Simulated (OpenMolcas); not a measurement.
# doublet [SiNH3]+ at 6 levels

Aim: a comparison of 6 runs (U-r2SCAN/STO-3G, UB3LYP/STO-3G, UM06-2X/STO-3G, UPBE0/STO-3G, ROMP2/STO-3G, ROCCSD(T)/STO-3G) of doublet [SiNH3]+. 

Program for the calculation: OpenMolcas 26.06.

2 further runs of the same task are left out: 2 set aside as unsound or not needed.

## Step 1: The structure to begin with

[SiNH3]+: 5 atoms, total charge +1, spin state doublet. As SMILES of the parent species, `[N][SiH3]`. The coordinates come from a GFN2-xTB relaxation. That shape belongs to the parent species and isn't relaxed for this state.

Bond lengths: N1–Si2 1.655 Å, Si2–H3 1.476 Å, Si2–H4 1.476 Å, Si2–H5 1.476 Å. Angles: N1–Si2–H3 111.3°, N1–Si2–H4 111.1°, N1–Si2–H5 111.1°, H3–Si2–H4 107.7°, H3–Si2–H5 107.7°, H4–Si2–H5 107.7°.

## Step 2: The energy at U-r2SCAN/STO-3G (run 1)

job.inp reads:

```
* H3NSi Kohn-Sham DFT

&GATEWAY
 BasLib = $CurrDir
 Coord
 5
 angstrom
 N       -1.536630       0.334330       0.479510
 Si       0.010240      -0.002340      -0.003820
 H        0.064950      -0.313200      -1.445390
 H        0.555100      -1.162980       0.727210
 H        0.906340       1.144190       0.242490
 Basis = STO-3G
 Group = NoSym

&SEWARD
 GridInput
 Grid=UltraFine
 End of Grid

&SCF
 UHF
 Charge = 1
 Spin = 2
 KSDFT = 2
 1.0 MGGA_X_R2SCAN
 1.0 MGGA_C_R2SCAN
 Thresholds = 1e-10 1e-07 1e-07 1e-05
 PrOrbitals = 1 1
```

The basis set STO-3G is read from a file made from the Basis Set Exchange's data (not shown).

Run with:

```
$ export MOLCAS_MEM=1860
$ pymolcas job.inp > job.log
```

The program printed:

```text
--- Start Module: gateway ---
[...]
--- Stop Module: gateway /rc=_RC_ALL_IS_WELL_ ---
--- Start Module: seward ---
[...]
      Basis functions           17
--- Stop Module: seward /rc=_RC_ALL_IS_WELL_ ---
--- Start Module: scf ---
[...]
       Convergence after  41 Iterations
[...]
::    Total KS-DFT energy                            -341.4550193783
[...]
      Total spin, S                                     0.7529314649
[...]
      Total electronic charge=   23.000000
      Total            charge=    1.000000
[...]
      Dipole Moment (debye):
      Origin of the operator (angstrom)=   -0.4376    0.0951    0.1362
                   X=  1.0986E+00               Y=  2.0180E-01               Z= -1.6876E-01           Total=  1.1297E+00
      Center of Charge (angstrom)
[...]
--- Stop Module: scf /rc=_RC_ALL_IS_WELL_ ---
[...]
```

It took 22 s on 1 thread of Arm Neoverse V1, shared host; peak memory 0.37 GiB.

## Step 3: The energy at UB3LYP/STO-3G (run 2)

job.input reads:

```
* H3NSi Kohn-Sham DFT
&GATEWAY
BasLib = $CurrDir
Coord
5
angstrom
N       -1.536630       0.334330       0.479510
Si       0.010240      -0.002340      -0.003820
H        0.064950      -0.313200      -1.445390
H        0.555100      -1.162980       0.727210
H        0.906340       1.144190       0.242490
Basis = STO-3G
Group = NoSym
&SEWARD
GridInput
Grid=UltraFine
End of Grid
&SCF
UHF
Charge = 1
Spin = 2
KSDFT = B3LYP
Thresholds = 1e-10 1e-07 1e-07 1e-05
PrOrbitals = 1 1
```

The basis set STO-3G is read from a file made from the Basis Set Exchange's data (not shown).

Run with:

```
$ export MOLCAS_MEM=1860
$ pymolcas job.input > job.log
```

The program printed:

```text
--- Start Module: gateway ---
[...]
--- Stop Module: gateway /rc=_RC_ALL_IS_WELL_ ---
--- Start Module: seward ---
[...]
      Basis functions           17
--- Stop Module: seward /rc=_RC_ALL_IS_WELL_ ---
--- Start Module: scf ---
[...]
       Convergence after  35 Iterations
[...]
::    Total KS-DFT energy                            -341.4962616430
[...]
      Total spin, S                                     0.5216765969
[...]
      Total electronic charge=   23.000000
      Total            charge=    1.000000
[...]
      Dipole Moment (debye):
      Origin of the operator (angstrom)=   -0.4376    0.0951    0.1362
                   X=  1.4719E+00               Y= -2.0500E-01               Z=  9.4446E-02           Total=  1.4891E+00
      Center of Charge (angstrom)
[...]
--- Stop Module: scf /rc=_RC_ALL_IS_WELL_ ---
[...]
```

It took 15 s on 1 thread of Arm Neoverse V1, shared host; peak memory 0.37 GiB.

Runs 3 to 4 aren't shown in full; the table further down has their settings and results.

## Step 4: A single-point energy at ROMP2/STO-3G (run 5)

job.inp reads:

```
&GATEWAY
  BasLib = $CurrDir
  Coord
  5
  angstrom
  N       -1.536630       0.334330       0.479510
  Si       0.010240      -0.002340      -0.003820
  H        0.064950      -0.313200      -1.445390
  H        0.555100      -1.162980       0.727210
  H        0.906340       1.144190       0.242490
  Basis = STO-3G
  Group = NoSym

&SEWARD

&SCF
  UHF
  Charge = 1
  Spin = 2
  Thresholds = 1e-10 1e-07 1e-07 1e-05
  PrOrbitals = 1 1

&RASSCF
  FileOrb = $Project.UnaOrb
  Spin = 2
  Nactel = 1 0 0
  Inactive = 11
  Ras2 = 1
  OutOrbitals = Canonical
  OrbListing = Nothing

&CASPT2
  IPEA = 0.0
  Frozen = 6
```

The basis set STO-3G is read from a file made from the Basis Set Exchange's data (not shown).

Run with:

```
$ export MOLCAS_MEM=1860
$ pymolcas job.inp > job.log
```

The program printed:

```text
--- Start Module: gateway ---
[...]
--- Stop Module: gateway /rc=_RC_ALL_IS_WELL_ ---
[...]
      Basis functions           17
[...]
       Convergence after 105 Iterations
[...]
::    Total SCF energy                               -340.6730789527
[...]
      Total spin, S                                     0.5056535272
[...]
--- Start Module: rasscf ---
[...]
      Number of active orbitals                  1
[...]
      Spin quantum number                      0.5
[...]
      Active orbitals                            1
[...]
      Number of CSFs                             1
[...]
      Number of root(s) required                 1
[...]
      Convergence after 12 iterations
[...]
      printout of CI-coefficients larger than  0.05 for root  1
      energy=    -340.671521
      conf/sym  1     Coeff  Weight
             1  u   1.00000 1.00000
      Natural orbitals and occupation numbers for root  1
      sym 1:   1.000000
      ************************************************************************************************************************
      *                                                    Final results                                                     *
[...]
::    RASSCF root number  1 Total energy:   -340.67152113
[...]
      Total electronic charge=   23.000000
      Total            charge=    1.000000
[...]
      Dipole Moment (debye):
      Origin of the operator (angstrom)=   -0.4376    0.0951    0.1362
                   X= -1.2805E-01               Y=  9.2710E-02               Z=  3.8431E-01           Total=  4.1555E-01
      Center of Charge (angstrom)
[...]
--- Stop Module: rasscf /rc=_RC_ALL_IS_WELL_ ---
--- Start Module: caspt2 ---
[...]
 ###    WARNING: User changed nr of frozen orbitals.                         ###
 ###############################################################################
[...]
      E2 (Variational):          -0.0704068928
      Total energy:            -340.7419280245
[...]
      Reference weight:           0.95912
[...]
::    CASPT2 Root  1     Total energy:   -340.74192802
[...]
--- Stop Module: caspt2 /rc=_RC_ALL_IS_WELL_ ---
[...]
```

It took 4.8 s on 1 thread of Arm Neoverse V1, shared host; peak memory 0.37 GiB.

## Step 5: The energy at ROCCSD(T)/STO-3G (run 6)

job.input reads:

```
&GATEWAY
  BasLib=$CurrDir
  Coord
  5
  angstrom
  N       -1.536630       0.334330       0.479510
  Si       0.010240      -0.002340      -0.003820
  H        0.064950      -0.313200      -1.445390
  H        0.555100      -1.162980       0.727210
  H        0.906340       1.144190       0.242490
  Basis=STO-3G
  Group=NoSym

&SEWARD

&SCF
  UHF
  Charge=1
  Spin=2
  Thresholds=1e-10 1e-07 1e-07 1e-05
  PrOrbitals=1 1

&RASSCF
  FileOrb=$Project.UnaOrb
  Spin=2
  Nactel=1 0 0
  Inactive=11
  Ras2=1
  OutOrbitals=Canonical
  OrbListing=Nothing

&MOTRA
  JobIph
  Frozen=6

&CCSDT
  CCT
  Triples=3
  Iterations=80
  Accuracy=1e-08
  Extrapolation=5 4
```

The basis set STO-3G is read from a file made from the Basis Set Exchange's data (not shown).

Run with:

```
$ export MOLCAS_MEM=1860
$ pymolcas job.input > job.log
```

The program printed:

```text
--- Start Module: gateway ---
[...]
--- Stop Module: gateway /rc=_RC_ALL_IS_WELL_ ---
[...]
      Basis functions           17
[...]
       Convergence after 105 Iterations
[...]
::    Total SCF energy                               -340.6730789527
[...]
      Total spin, S                                     0.5056535272
[...]
      Number of active orbitals                  1
[...]
      Spin quantum number                      0.5
[...]
      Active orbitals                            1
[...]
      Number of CSFs                             1
[...]
      Number of root(s) required                 1
[...]
      Convergence after 12 iterations
[...]
      printout of CI-coefficients larger than  0.05 for root  1
      energy=    -340.671521
      conf/sym  1     Coeff  Weight
             1  u   1.00000 1.00000
      Natural orbitals and occupation numbers for root  1
      sym 1:   1.000000
      ************************************************************************************************************************
      *                                                    Final results                                                     *
[...]
::    RASSCF root number  1 Total energy:   -340.67152113
[...]
      Total electronic charge=   23.000000
      Total            charge=    1.000000
[...]
      Dipole Moment (debye):
      Origin of the operator (angstrom)=   -0.4376    0.0951    0.1362
                   X= -1.2805E-01               Y=  9.2710E-02               Z=  3.8431E-01           Total=  4.1555E-01
      Center of Charge (angstrom)
[...]
--- Start Module: motra ---
[...]
      *** WARNING: Default frozen orbitals is overwritten by user input.
      *** Default values:   3
[...]
--- Stop Module: motra /rc=_RC_ALL_IS_WELL_ ---
--- Start Module: ccsdt ---
[...]
      Convergence after                    80  Iterations
      Total energy (diff) :    -340.78107197       0.00000001
[...]
 METHOD                       : CCSD+T(CCSD)+<T3(1)WT1>+<T3(1)UT2> = CCSD(T)
[...]
       CCSD     =      -340.7810719699849
[...]
--- Stop Module: ccsdt /rc=_RC_ALL_IS_WELL_ ---
[...]
```

It took 5.4 s on 1 thread of Arm Neoverse V1, shared host; peak memory 0.37 GiB.

## Step 6: All runs side by side

| run | level | integration grid | frozen core orbitals | energy (Eh) | HOMO energy (eV) | LUMO energy (eV) | ⟨S²⟩ | wall time |
| --- | --- | --- | --- | --- | --- | --- | --- | --- |
| 1 | U-r2SCAN/STO-3G | UltraFine | – | -341.455019 | -14.45 | -13.07 | 1.320 | 22 s |
| 2 | UB3LYP/STO-3G | UltraFine | – | -341.496262 | -15.22 | -13.07 | 0.794 | 15 s |
| 3 | UM06-2X/STO-3G | UltraFine | – | -341.485104 | -16.59 | -11.99 | 0.848 | 38 s |
| 4 | UPBE0/STO-3G | UltraFine | – | -341.311515 | -15.40 | -12.93 | 0.820 | 23 s |
| 5 | ROMP2/STO-3G | – | 6 | -340.741928 | – | – | – | 4.8 s |
| 6 | ROCCSD(T)/STO-3G | – | 6 | -340.785082 | – | – | – | 5.4 s |

## Step 7: Results

```
             quantity          value
  run 6: total energy  -340.78508 Eh
run 6: (T) correction      -4.01 mEh
```

What this shows: Totals of different functionals can't be ranked against each other. In runs 1, 2, 3, 4, 5, 6 the basis is minimal, so the values are rough. Spin contamination of the reference: run 1 ⟨S²⟩ = 1.32. All runs together took 1.8 min, the longest 38 s.
